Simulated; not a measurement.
System: zinc-blende HgSe. Method: rVV10 (plane waves, PAW).

Input file:

Input:
```yaml
crystal:
  lattice:
    - [0.0, 3.1615220552, 3.1615220552]
    - [3.1615220552, 0.0, 3.1615220552]
    - [3.1615220552, 3.1615220552, 0.0]
  atoms:
    - { symbol: Hg, position: [0.0, 0.0, 0.0] }
    - { symbol: Se, position: [0.25, 0.25, 0.25] }
basis:
  ecutwfc: 520
  ecutrho_ratio: 4
  xc_grid: 2
kpoints:
  mp_grid: { grid: [10, 10, 10] }
hamiltonian:
  xc: { exchange: rpw86, correlation: pbe }
  dispersion: rvv10
  pseudopotentials: { kind: paw }
scf:
  occupations: { method: fermi_dirac, width: 0.01 }
  convergence: { dr2_threshold: 0.0000000002 }
output:
  forces: true
  stress: true
  eigenvalues: true
```

Excerpt of the program's output:

```
Crystal: 2 atoms, lattice volume = 63.200 Å³
Basis set: ecut = 520 eV, 1687 PW (Γ), exchange–correlation on 72×72×72 points (8 copies of the dense FFT grid, shifted against one another)
Bands: 22, of which v1, the nominal top of the filled ones, is band 18 counted from 1 (17 counted from 0)
Symmetry: 24 space group operations
Space group: F-43m (ITA 216), of the structure as read, at distance tolerance 4.0e-5 Å
k-points: 47 of 1000 (time reversal used)
Functional: x = rpw86, c = pbe(β = 0.06672455060314922) + rvv10(b = 6.3, C = 0.0093)
SCF iter   1: F=—  HF=-19386.343334 eV  |F-HF|=—  |Δ(HF+E_count)|=         —  Δρ=8.01e-3  dr2=4.66e-2
SCF iter   2: F=—  HF=-19386.327719 eV  |F-HF|=—  |Δ(HF+E_count)|=   1.56e-2  Δρ=2.37e-3  dr2=2.86e-3
  ...
SCF iter   7: F=—  HF=-19386.327275 eV  |F-HF|=—  |Δ(HF+E_count)|=   3.78e-8  Δρ=2.20e-6  dr2=9.44e-10
SCF iter   8: F=-19386.327275 eV  HF=-19386.327275 eV  |F-HF|=7.28e-12  |Δ(HF+E_count)|=   1.24e-9  Δρ=2.18e-7  dr2=1.78e-11
SCF 1 converged in 8 iterations: F = -19386.327275 eV  dr2 = 1.78e-11
SCF converged after 8 iterations
Free energy (F): -19386.327275 eV
Internal energy: -19386.327237 eV  (E = F + TS)
E sigma→0 (E₀):  -19386.327256 eV
Fermi energy:    7.069244 eV
--- Stress (GPa, compression-positive) ---
       -0.836937      -0.000000      -0.000000
       -0.000000      -0.836937       0.000000
        0.000000       0.000000      -0.836937
  P = ⅓ Tr σ = -0.8369 GPa (-8.369 kbar)
```

The cell is one volume of an energy–volume scan, off the minimum.

The PAW data were made under PBE.

Note: the cell's volume is over a tenth larger than the published one. Part of this is the scan's stretch, as the negative pressure shows (compression is positive here). The rest is rVV10's tendency to overestimate the volumes of such solids.
